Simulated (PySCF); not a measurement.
## Core-level binding energies of `F/C(Cl)=C\[S-]`

Species: C₂HClFS (charge -1).
SMILES with atom numbers: `[F:1]/[C:2]([Cl:3])=[CH:4]\[S-:5]`

Cartesian coordinates in Å at the PBE0-D3(BJ)/def2-SVP level; atoms count from 1:
```
atom  x, y, z in Å
F1     0.579    1.228   -1.168
C2     0.516    0.219   -0.289
Cl3    2.121   -0.458   -0.012
C4    -0.604   -0.236    0.314
S5    -2.213    0.330    0.136
H6    -0.388   -1.079    0.994
```

Computed, not measured: delta-SCF UKS SCAN, pcX-2 on the ionised atom, pcseg-1 elsewhere, spin-free X2C in PySCF 2.14.0. Binding energies are ΔSCF values: E(core-ionised, relaxed orbitals) − E(ground state) at a fixed geometry, referred to the vacuum level.

List the computed XPS lines with their assignment.

```tsv
atom(s)	bonded to	level	binding energy (eV)	2p1/2 (eV)	above the level's lowest (eV)	count
Cl3	C	Cl 2p3/2	202.00	203.66	0.00	1
C4	S, C (double bond) and H	C 1s	286.07	–	0.00	1
C2	F, Cl and C (double bond)	C 1s	288.14	–	+2.07	1
F1	C	F 1s	688.54	–	0.00	1
S5	C	S 1s	2469.79	–	0.00	1
Cl3	C	Cl 1s	2824.63	–	0.00	1
```

The listed C 1s values span 2.07 eV, from C4 (bonded to S, C (double bond) and H) to C2 (bonded to F, Cl and C (double bond)).

Which photon wavelength matches the C 1s of C2 threshold?

λ = hc/E = 12398.42 eV Å / 288.14 eV = 43.029 Å.

Which effective nuclear charge Zeff reproduces each element's mean 1s value in the hydrogen-like formula E = 13.606 eV × Zeff²?

C (Z = 6): mean 287.1 eV, Zeff = 4.59, Z − Zeff = 1.41; F (Z = 9): mean 688.5 eV, Zeff = 7.11, Z − Zeff = 1.89; S (Z = 16): mean 2469.8 eV, Zeff = 13.47, Z − Zeff = 2.53; Cl (Z = 17): mean 2824.6 eV, Zeff = 14.41, Z − Zeff = 2.59. Means run over the listed sites, weighted by atom count.

Not every level is listed. The unrestricted hole states depart most from a pure doublet (⟨S²⟩ = 0.75; over 0.85 named) for C 1s of C4 (0.91), which makes this value less certain. The 2p values add to the ΔSCF energy of one spin-free hole a correction within the shell (spin–orbit coupling, ligand field). 2p1/2 minus 2p3/2 (ligand field included): Cl 1.65 eV. The species carries charge -1, so core ionisation leaves a neutral species. The basis sets have no added diffuse functions. Geometry: PBE0-D3(BJ)/def2-SVP; no solvent, vibrations or thermal averaging.

Time: 25 s of wall time. Hardware: one thread, Arm Neoverse V1, shared host.
